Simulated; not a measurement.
Program: an electronic-structure code.

Input:

```yaml
crystal:
  periodic: [false, false, false]
  atoms:
    - { symbol: Si, position_ang: [-0.000346, 0.000456, -0.063914] }
    - { symbol: Si, position_ang: [0.000689, -0.000456, 2.284524] }
    - { symbol: H, position_ang: [-1.391355, -0.209519, 2.802376] }
    - { symbol: H, position_ang: [0.877287, -1.10072, 2.804873] }
    - { symbol: H, position_ang: [0.51507, 1.309546, 2.803172] }
    - { symbol: H, position_ang: [1.391539, 0.21172, -0.581306] }
    - { symbol: H, position_ang: [-0.87875, 1.099446, -0.583919] }
    - { symbol: H, position_ang: [-0.512735, -1.310473, -0.582207] }
basis:
  gaussian: { orbitals: cc-pVDZ }
hamiltonian:
  xc: pbe0
  dispersion: d4
md:
  timestep: 0.25
  n_steps: 25
  ensemble: nvt_langevin
  temperature: 2000.0
  initial_velocities: maxwell_boltzmann
  seed: 758465
  masses: [{ species: H, mass: 10.0 }]
  temperature_schedule: [{ n_steps: 500, end_temperature: 100.0 }]
```

Run as:

```bash
$ dft run input.yaml --threads 1 --pin off --max-ram 2048MiB --backend cpu --events-out ev --progress --plain --runs-dir out
```

Q: Does this input run?

A: The input was rejected before any iteration.

```
Error: invalid value for `md.temperature_schedule`: takes 500 steps (the sum of its n_steps), more than the run's md.n_steps: 25 — raise that, or shorten the schedule
```

Time and hardware: the PBE0-D4/cc-pVDZ dynamics run behind this (8 atoms in its input) lasted 0.02 s of wall time on one thread of Arm Neoverse V2. The host was shared, and the program was a development build.
